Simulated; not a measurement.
Input for the program: R-CCSD(T)/aug-cc-pVDZ on C2H8O2 (a complex).

Input:
```yaml
crystal:
  periodic: [false, false, false]
  atoms:
    - {symbol: C, position_ang: [0.30473498, -0.59284309, -0.15162985]}
    - {symbol: O, position_ang: [-0.63316476, 0.23900523, 0.53496838]}
    - {symbol: H, position_ang: [0.06471387, -1.65301963, -0.03585370]}
    - {symbol: H, position_ang: [1.27615295, -0.40581940, 0.30099330]}
    - {symbol: H, position_ang: [0.35465152, -0.34186060, -1.21450076]}
    - {symbol: H, position_ang: [-1.51248885, 0.08859780, 0.17305692]}
    - {symbol: C, position_ang: [0.49150523, 0.49284819, 3.92032735]}
    - {symbol: O, position_ang: [-0.19882038, -0.53588589, 3.23757606]}
    - {symbol: H, position_ang: [1.40132999, 0.80595215, 3.39279993]}
    - {symbol: H, position_ang: [0.78278019, 0.10209092, 4.89568947]}
    - {symbol: H, position_ang: [-0.13485008, 1.37902381, 4.08010785]}
    - {symbol: H, position_ang: [-0.44901374, -0.20689050, 2.35926656]}
basis:
  gaussian:
    orbitals: aug-cc-pVDZ
magnetization: {spin_polarized: false}
correlation: {method: ccsd_t, electrons: outside_noble_gas}
scf: {lower_state_search: off}
```

The log:

```
WARN dft: RAYON_NUM_THREADS=2 ignored (pool sized by the plan → 2); use --threads N
Functional definition: HF
these checks for a lower state are left out or cut short: stability, starts, cluster_reference, orbital_swaps, neighbouring_geometries, increment
integrals: 0.54 GiB planned
1582 factors; integrals over basis functions are off by at most 8.5e-4 eV
mean field: 0.62 GiB planned
mean field evaluation 1: about -6258.4154 eV, gradient 4.1e1 eV
mean field evaluation 2: about -6258.5123 eV, gradient 4.1e1 eV
mean field evaluation 4: about -6262.0686 eV, gradient 3.9e0 eV
mean field evaluation 8: about -6262.1139 eV, gradient 2.0e-1 eV
mean field -6262.11410968 eV, -230.1284489172 hartree, gradient 2.1e-6 eV, S^2 0.000000; 0 other end points of the search recorded, 0 dependent functions left out
4 core orbitals not correlated
reference -6262.11410968 eV, -230.1284489172 hartree; 14, 14 occupied and 146, 146 virtual orbitals, 1582 factors
second order -19.72979501 eV of doubles, -0.00000000 eV of singles
coupled cluster: 1.68 GiB planned
cycle   1  -20.36953138 eV  change   -6.4e-1 eV  update   9.6e-2
cycle   2  -20.85972535 eV  change   -4.9e-1 eV  update   2.7e-2
cycle   3  -20.98145733 eV  change   -1.2e-1 eV  update   1.3e-2
cycle   4  -20.97724036 eV  change    4.2e-3 eV  update   2.7e-3
cycle   5  -20.97691474 eV  change    3.3e-4 eV  update   1.1e-3
cycle   6  -20.97746947 eV  change   -5.5e-4 eV  update   3.4e-4
cycle   7  -20.97734548 eV  change    1.2e-4 eV  update   1.2e-4
cycle   8  -20.97728189 eV  change    6.4e-5 eV  update   4.3e-5
cycle   9  -20.97728232 eV  change   -4.3e-7 eV  update   1.7e-5
perturbative correction -0.59020022 eV, -0.0216894579 hartree
Total energy: -6283.68159221 eV, -230.9210392814 hartree
Checks for a lower state left out: stability, starts, cluster_reference, orbital_swaps, neighbouring_geometries, increment
```

Self-consistency was reached.

Cost: around 90 core-seconds (rough).
